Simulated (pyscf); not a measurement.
## Elimination: HO–Si(OH)(OH)–O–CH(F)–F → O=C(F)–F + HO–SiH(OH)–OH

Gas phase, singlet surface, charge 0. Bonds broken: C2–H9, O4–Si5. Bonds formed: Si5–H9. Optimised with ωB97X-D3(BJ)/def2-SVP in PySCF.

Transition state (Å):

```xyz
12

F     -1.4503    -0.7315     2.4243
C     -1.1390    -1.0325     1.1513
F     -0.3882    -2.1453     1.1709
O     -1.9978    -0.8903     0.2646
Si    -0.5215     0.7367    -0.3038
O     -1.7774     1.7192     0.0579
O      0.8308     1.6609    -0.2190
O     -0.3290    -0.1719    -1.6399
H     -0.1312    -0.1538     1.0169
H     -2.6080     1.2418     0.1881
H      0.7565     2.4722     0.2954
H     -0.9760    -0.8872    -1.7001
```

One imaginary mode, 393i cm⁻¹; descent along it reached the two sides named, in the forms told below.

```csv
bond,change,reactant side (Å),saddle,product side
C2–H9,breaks,1.104,1.344,3.9
O4–Si5,breaks,1.669,2.269,3.2
Si5–H9,forms,2.9,1.640,1.476
```

Electronic energies relative to the reactant's lowest minimum found (eV):

```tsv
level	barrier	reaction energy
ωB97X-D3(BJ)/def2-TZVP	2.93	+1.90
PBE/def2-TZVP	2.46	+1.58
r²SCAN/def2-TZVP	2.67	+1.86
B3LYP-D3(BJ)/def2-TZVP	2.85	+1.79
PBE0-D3(BJ)/def2-TZVP	2.76	+1.88
M06-2X/def2-TZVP	3.10	+2.09
ωB97M-D3(BJ)/def2-TZVP	2.88	+1.85
HF/def2-TZVP	3.60	+1.76
```

With ωB97M-D3(BJ)/def2-TZVP energies and thermal terms (ideal gas, 1 atm, RRHO with modes under 100 cm⁻¹ raised to 100, one conformer, R ln 2 for rigid chiral ones), in eV:

| T (K) | ΔH‡ | ΔG‡ | ΔH | ΔG |
|---|---|---|---|---|
| 298 | 2.79 | 2.85 | +1.70 | +1.15 |
| 600 | 2.76 | 2.92 | +1.68 | +0.60 |
| 900 | 2.74 | 3.01 | +1.64 | +0.08 |
| 1200 | 2.72 | 3.10 | +1.60 | -0.44 |

Every species was given a rotational symmetry number of 1. That of O=C(F)F is 2, so the ΔG column is too low by RT ln 2; the other columns are unaffected.

On the product side the descent ends in a complex (not fully relaxed), 0.26 eV under the separated species and 1.29 eV under the saddle at ωB97X-D3(BJ)/def2-TZVP. This is the saddle that the search found; another between the same sides may lie lower.
